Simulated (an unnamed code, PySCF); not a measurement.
Pulling on the O3–H5 bond in CH2O2 (SMILES O=CO) (multiplicity 1 held, fragments rigid). Energies count from the point at 0.972 Å.
Geometry at that point (charge 0, multiplicity 1):
```xyz
5

O     -0.61349     0.97602     0.15784
C     -0.37365    -0.18997     0.03505
O      0.84795    -0.71190    -0.16856
H     -1.11669    -0.99665     0.07137
H      1.48286     0.02347    -0.19600
```

Restricted levels (R-, RO-) in cc, def2 and unpolarised 6-31G sets keep to the state of the molecule at rest. Unrestricted levels (U-) break spin symmetry where that is lower. Active spaces are followed from a long bond inwards. Curves can end on different states.

Correlated levels freeze the cores. Rows in 6-31G* carry no dispersion term and start afresh at each structure (6-31G* with six Cartesian d functions).

Run with the unnamed code; PySCF for 6-31G* rows.

```
level                                  energy at R = 3.110 Å (kcal/mol)
-------------------------------------  --------------------------------
R-HF/6-31G*                                                      215.51
R-PBE/cc-pVTZ                                                    138.31
R-B3LYP/cc-pVTZ                                                  156.10
R-MP2/cc-pVTZ                                                    137.93
U-MP2/cc-pVTZ                                                       [?]
R-SCS-MP2/cc-pVTZ                                                   [?]
R-CCSD(T)/cc-pVTZ                                                102.41
FIC-NEVPT4(SD) on CASSCF(4,3)/cc-pVTZ                            120.28
FIC-MRCISD+Q on CASSCF(4,3)/cc-pVTZ                              119.19
```

At this stretch R-CCSD(T) falls well below the two multireference levels, which is a failure of coupled cluster on a closed-shell reference as the bond breaks and not the bond's true energy.

Question: Fill in the missing entries.

Answer: 
- U-MP2/cc-pVTZ, energy at R = 3.110 Å (kcal/mol): 125.02
- R-SCS-MP2/cc-pVTZ, energy at R = 3.110 Å (kcal/mol): 130.71

Doubts at one or more of the structures used: a restricted determinant that unrestricted orbitals would lower (R-HF/6-31G*, R-PBE/cc-pVTZ, R-B3LYP/cc-pVTZ, R-MP2/cc-pVTZ, R-SCS-MP2/cc-pVTZ, R-CCSD(T)/cc-pVTZ); a spin-contaminated determinant (U-MP2/cc-pVTZ); other coupled-cluster roots lie near (R-CCSD(T)/cc-pVTZ); T1 above 0.05 (R-CCSD(T)/cc-pVTZ); active orbitals that take no part (FIC-NEVPT4(SD) on CASSCF(4,3)/cc-pVTZ, FIC-MRCISD+Q on CASSCF(4,3)/cc-pVTZ).
